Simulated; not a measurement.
## How the elastic constant C11 of zinc-blende CuCl moves with the method

No measured value is used here.

```
level (code)                   value (GPa)  cell (Å³/atom)
-----------------------------  -----------  --------------
LDA                          83.7           17.65
PBE                          57.1           19.94
PBEsol                       71.1           18.51
B3LYP (VWN-RPA form)         49.5           21.33
HSE06                        54.2           20.21
PBE0                         54.9           20.14
```

Each level is taken at its own relaxed cell. K meshes differ between the levels. The program's density-functional and Hartree–Fock values are scalar-relativistic unless marked +SOC, with PAW data made under PBE.

The program is a code for electronic structure.
